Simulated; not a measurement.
One elementary step

Start structure (AlSiH5O, closed shell), relaxed at PBE0-D4/def2-TZVP:

```xyz
8
angstrom
Al -0.9381 -0.2775 -0.3279
Si 1.4172 0.3321 -0.0649
H -1.6281 -0.6644 -1.7072
O -1.8756 -0.2786 1.0882
H 1.7752 0.6705 1.3396
H 2.3000 -0.7866 -0.5066
H 1.7546 1.5069 -0.9205
H -2.8053 -0.5024 1.0993
```

The step: AlSiH₅O ([OH][AlH][SiH3]) → AlHO ([OH][Al]) + SiH₄; bonds formed: Si2–H3; bonds broken: Al1–Si2, Al1–H3. Program: an electronic-structure code. Basis: def2-TZVPP and def2-QZVPP. Cores are frozen in the correlated methods. Extrapolation: Hartree–Fock as exp(−7.88 √X), correlation as X^−2.97. Energies below are by CCSD(T) at an estimated basis limit (MP2 extrapolated from triple and quadruple zeta, plus CCSD(T) − MP2 in triple zeta).

Question: What are the electronic barrier and the energy of the step, from the start structure to the end structure? (An estimate is asked for; the value comes from the calculation.)

Answer: By the calculation: Barrier 212.1 kJ/mol; step energy 59.0 kJ/mol (uphill); reverse barrier, their difference, 153.1 kJ/mol. Barrier and step energy count from the start structure, the reverse barrier from the end structure.

The saddle point: One imaginary mode of 447i cm⁻¹.
```
   pair  start (Å)  saddle (Å)  end (Å)
 Si2–H3       3.60        1.77     1.49
Al1–Si2       2.45        2.41     3.79
 Al1–H3       1.59        1.86     3.26
```

Zero-point energy (harmonic, PBE0-D4): ZPE is 117.2 kJ/mol at the start and 114.7 kJ/mol at the saddle, so the barrier goes from 212.1 to 209.6 kJ/mol.

No T1 diagnostic of these runs exceeds 0.016. The restricted Hartree–Fock reference is unstable towards an unrestricted one at one or more of these structures.

Losses and insertions of silylenes and their heavier kin drive the gas-phase chemistry of silicon and germanium vapour deposition.

Labels in which every atom is bracketed show which atoms are joined, not bond orders.

For scale, one of the runs: CCSD(T)/def2-TZVPP, 185 basis functions, launched by `dft run in.yaml --threads 2 --pin off --events-out ev --progress --plain --max-ram 4352MiB`. The run took 28 s on 2 CPU threads of an Arm Neoverse V2 (shared host), with 1.7 GiB of host memory at its peak.
